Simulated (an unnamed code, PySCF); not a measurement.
Dimer: H2O (SMILES O) (first 3 atoms) with C2H2 (SMILES C#C); geometry from B3LYP-D3(BJ)/def2-TZVP.
(charge 0, multiplicity 1):
```xyz
7

O      0.0845    -0.3113    -0.1099
H      0.9437    -0.1383    -0.5090
H     -0.5401     0.2448    -0.5874
C     -0.0501    -0.1227     3.1020
C     -0.0834     0.0229     4.2910
H     -0.0188    -0.2459     2.0399
H     -0.1140     0.1477     5.3456
```

Monomers are frozen at their geometry in the pair; levels with a basis set take the counterpoise correction. Rows marked so take none.

Correlated levels freeze the cores. CBS(a, b) extrapolates the correlation energy as X⁻³ and adds the Hartree–Fock energy of set b. Rows in 6-31G* carry no dispersion term and start afresh at each structure (6-31G* with six Cartesian d functions).

Codes used: unnamed code (Gaussian orbitals); PySCF for 6-31G* rows, the dispersion terms.

```tsv
level	interaction energy (kcal/mol)
HF/aug-cc-pVDZ	-1.95
BP86/6-31G* (no counterpoise)	-4.02
r2SCAN-D4/def2-TZVPPD	-2.75
M06-2X/6-31G* (no counterpoise)	-4.54
wB97X-V/def2-TZVPPD	-2.78
B2PLYP-D3(BJ)/def2-TZVPPD	-2.75
MP2/aug-cc-pVDZ	___
MP2/aug-cc-pVQZ	-2.72
MP2/CBS(aug-cc-pVTZ, aug-cc-pVQZ) + ΔCCSD(T)/aug-cc-pVTZ	-2.83
```

### Question
Fill in the missing entries.

### Answer

- MP2/aug-cc-pVDZ, interaction energy (kcal/mol): -2.38

The unnamed code is a quantum-chemistry and plane-wave program.
